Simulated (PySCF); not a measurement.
PySCF input:

```python
from pyscf import gto, scf, mp, cc as ccmod

mol = gto.M(
    atom='''
    Al    0.08830293    0.05630075    0.00075444
    F    -1.33568991   -0.85161768   -0.01141179
    F    -0.12697174    1.54065567   -0.66130369
    F     1.33511297   -0.77036129    0.67162574
    ''',
    basis='cc-pvdz',
    charge=1,
    spin=1,
    verbose=4,
)

mf = scf.UHF(mol)
mf.conv_tol = 1e-10
mf.max_cycle = 100
mf.kernel()
mo, _, stable, _ = mf.stability(return_status=True)
if not stable:
    mf.kernel(mf.make_rdm1(mo, mf.mo_occ))
mp2 = mp.MP2(mf, frozen=8).run()
cc = ccmod.CCSD(mf, frozen=8)
cc.max_cycle = 100
cc.kernel()
et = cc.ccsd_t()
print(f'E(CCSD(T)) = {cc.e_tot + et:.9f}')
```

Problem. Predict the final energy.

Solution. -540.55004 Eh (CCSD(T)/cc-pVDZ).
